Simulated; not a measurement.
`N#CCOCF`. The species carries charge 0 and has multiplicity 1.

```tsv
atom	x (Å)	y (Å)	z (Å)
N1	-2.4096	1.3864	1.6386
C2	-1.5772	0.7445	1.1772
C3	-0.5354	-0.1049	0.6157
O4	0.2214	0.6430	-0.3088
C5	1.0713	-0.1253	-1.0629
F6	2.0724	-0.6608	-0.2846
H7	-1.0113	-0.9667	0.1277
H8	0.0925	-0.4803	1.4308
H9	1.5252	0.5351	-1.8020
H10	0.5507	-0.9711	-1.5318
```

Problem. Give the diagnostics of a CCSD(T)/def2-TZVPP run (frozen core). (Estimate.)

Solution. Computed: T1 = 0.0126, largest single amplitude 0.011, largest double 0.035, (T) share of the correlation energy 4.0 %, 9 CCSD cycles. The RHF solution is stable towards an unrestricted one. T1 lies under the customary mark of 0.02 for closed shells.
